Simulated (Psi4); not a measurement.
**wB97X-D/cc-pCVTZ (sweep point 4) run of SiH2O (oxosilane)**

What is the vertical electron affinity of SiH2O (oxosilane) at wB97X-D/cc-pCVTZ (sweep point 4)? 

The calculation is run with Psi4 1.11.

**1. The system as given**

The species is SiH2O (4 atoms), meant as a singlet with charge 0. SMILES: `O=[SiH2]`. The coordinates come from a PBE0-D4/def2-TZVP relaxation.

Bond lengths: O1–Si2 1.516 Å, Si2–H3 1.485 Å, Si2–H4 1.486 Å. Angles: O1–Si2–H3 124.0°, O1–Si2–H4 124.0°, H3–Si2–H4 111.9°.

**2. A single-point energy at wB97X-D/cc-pCVTZ (sweep point 4)**

File calc.dat:

```
memory 1.6 GB

molecule {
  0 1
  O     -0.53517044     0.78140175     2.77695254
  Si    -0.01266117     0.01851932     0.06595144
  H      0.83129052    -2.54357136    -0.71091497
  H     -0.28345892     1.74365030    -2.13217799
  units au
  symmetry c1
}

set globals {
  basis cc-pCVTZ
  puream true
  scf_type pk
  dft_radial_points 99
  dft_spherical_points 590
}

result, w = energy('wb97x-d', return_wfn=True)
print_variables()
```

The run is started by

```console
psi4 -i calc.dat -o calc.out -n 1
```

calc.out:

```text
[...]
  Running in c1 symmetry.
[...]
  Nuclear repulsion =   52.484790023665980
[...]
  Multiplicity = 1
[...]
  Nalpha       = 12
  Nbeta        = 12
[...]
    Number of basis functions: 130
[...]
   @RKS iter   1:  -365.68136706233167   -4.51955e-01   6.21417e-03 ADIIS/DIIS
[...]
   @RKS iter   8:  -365.91793234838474   -7.70502e-08   5.30523e-07 DIIS
[...]
    Orbital Energies [Eh]
    ---------------------
    Doubly Occupied:
       1A    -66.300210     2A    -19.213914     3A     -5.432148
       4A     -3.780871     5A     -3.773338     6A     -3.772213
       7A     -1.025987     8A     -0.617497     9A     -0.483675
      10A     -0.440236    11A     -0.404799    12A     -0.372741
[...]
  @RKS Final Energy:  -365.91793234838474
   => Energetics <=
    Nuclear Repulsion Energy =             52.4847900236659797
    One-Electron Energy =                -610.7066260039255212
    Two-Electron Energy =                 213.9899352480300365
    DFT Exchange-Correlation Energy =     -21.6855689260592612
    Empirical Dispersion Energy =          -0.0004626900959729
    VV10 Nonlocal Energy =                  0.0000000000000000
    Total Energy =                       -365.9179323483847384
[...]
 Multipole Moments:
 ------------------------------------------------------------------------------------
     Multipole            Electronic (a.u.)      Nuclear  (a.u.)        Total (a.u.)
 ------------------------------------------------------------------------------------
 L = 1.  Multiply by 2.5417464519 to convert [e a0] to [Debye]
 Dipole X            :         -0.1896105            0.4532372            0.2636267
 Dipole Y            :          0.2768987           -0.6618064           -0.3849076
 Dipole Z            :          0.9845721           -2.3521705           -1.3675984
 Magnitude           :                                                    1.4449839
[...]
```

Run time: 14 s. Hardware: 1 thread of AMD EPYC 9R45 (Zen 5), shared host; peak memory 1.3 GiB.

**3. The doublet anion, same level**

File h2osi.in:

```
memory 1600 mb

molecule {
  -1 2
  O     -0.53517044     0.78140175     2.77695254
  Si    -0.01266117     0.01851932     0.06595144
  H      0.83129052    -2.54357136    -0.71091497
  H     -0.28345892     1.74365030    -2.13217799
  units au
  symmetry c1
}

set {
  basis cc-pCVTZ
  reference uks
  puream true
  scf_type pk
  dft_radial_points 99
  dft_spherical_points 590
  maxiter 150
}

e_tot, wfn = energy("wb97x-d", return_wfn=True)
print_variables()
```

The run is started by

```console
psi4 -i h2osi.in -o h2osi.out -n 1
```

h2osi.out:

```text
[...]
  Running in c1 symmetry.
[...]
  Nuclear repulsion =   52.484790023665980
[...]
  Multiplicity = 2
[...]
  Nalpha       = 13
  Nbeta        = 12
[...]
    Number of basis functions: 130
[...]
   @UKS iter   1:  -365.62867527543176   -3.99263e-01   6.72540e-03 ADIIS/DIIS
[...]
   @UKS iter   9:  -365.91611551188373   -2.34368e-07   8.46088e-07 DIIS
[...]
   @S^2 Observed:                7.556473958E-01
[...]
    Orbital Energies [Eh]
    ---------------------
    Alpha Occupied:
       1A    -66.010753     2A    -18.946092     3A     -5.143898
       4A     -3.490885     5A     -3.487137     6A     -3.485620
       7A     -0.774667     8A     -0.367551     9A     -0.233541
      10A     -0.193375    11A     -0.173702    12A     -0.126244
      13A      0.018529
    Alpha Virtual:
      14A      0.282576    15A      0.321861    16A      0.392679
      17A      0.395909    18A      0.447572    19A      0.477151
      20A      0.519248    21A      0.530389    22A      0.583177
      23A      0.594516    24A      0.610061    25A      0.686287
[...]
  @UKS Final Energy:  -365.91611551188373
   => Energetics <=
    Nuclear Repulsion Energy =             52.4847900236659797
    One-Electron Energy =                -617.1295735878471760
    Two-Electron Energy =                 220.5373464919199762
    DFT Exchange-Correlation Energy =     -21.8082157495264575
    Empirical Dispersion Energy =          -0.0004626900959729
    VV10 Nonlocal Energy =                  0.0000000000000000
    Total Energy =                       -365.9161155118837314
[...]
 Multipole Moments:
 ------------------------------------------------------------------------------------
     Multipole            Electronic (a.u.)      Nuclear  (a.u.)        Total (a.u.)
 ------------------------------------------------------------------------------------
 L = 1.  Multiply by 2.5417464519 to convert [e a0] to [Debye]
 Dipole X            :         -0.3950667            0.4532372            0.0581706
 Dipole Y            :          0.5767045           -0.6618064           -0.0851019
 Dipole Z            :          2.0501653           -2.3521705           -0.3020053
 Magnitude           :                                                    0.3191133
[...]
```

Wall time 20 s (1 thread of AMD EPYC 9R45 (Zen 5), shared host); peak memory 1.3 GiB.

**4. Outcome**

Level: wB97X-D/cc-pCVTZ (sweep point 4).

| quantity | value |
| --- | --- |
| singlet SiH2O: total energy | -365.91793 Eh |
| singlet SiH2O: dipole moment | 3.67 D |
| singlet SiH2O: HOMO energy | -10.14 eV |
| singlet SiH2O: LUMO energy | -0.32 eV |
| singlet SiH2O: HOMO–LUMO gap | 9.83 eV |
| singlet SiH2O: dispersion energy | -1.21 kJ/mol |
| doublet anion: total energy | -365.91612 Eh |
| doublet anion: HOMO energy (highest over α and β) | 0.50 eV |
| doublet anion: LUMO energy (lowest over α and β) | 6.56 eV |
| doublet anion: dispersion energy | -1.21 kJ/mol |
| doublet anion: ⟨S²⟩ | 0.756 |
| vertical electron affinity (to the doublet anion) | -0.049 eV |

**Reading.** The anion lies 0.05 eV (4.8 kJ/mol) above the neutral: the electron isn't bound at this level, and such a value depends on the basis. Without diffuse functions anions come out too high. The HOMO (doublet anion) lies at positive energy, 0.50 eV; only total energies tell whether the electron is bound.
